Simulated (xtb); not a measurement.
The xtb input:
```
$ xtb mol.xyz --gfn 0 --chrg 2 --uhf 0 --json

# file mol.xyz
2

Cl    -0.00000000    -0.00000000    -0.07094563
H      0.00000000     0.00000000     1.20607566
```

Task: Estimate the HOMO-LUMO gap that xtb with GFN0-xTB returns for this input.

Result: 0.00 eV. Two electrons share a degenerate π pair, one in each orbital, so the HOMO and LUMO coincide. The input sets no unpaired electrons, though by Hund's rule the ground state of HCl²⁺ is a triplet, so this zero is not a physical excitation gap.

Task: What is the computed total energy (GFN0-xTB)?

Result: -0.2853 Eh

Task: What partial charges in atom order does GFN0-xTB give?

Result: Cl1 1.08, H2 0.92
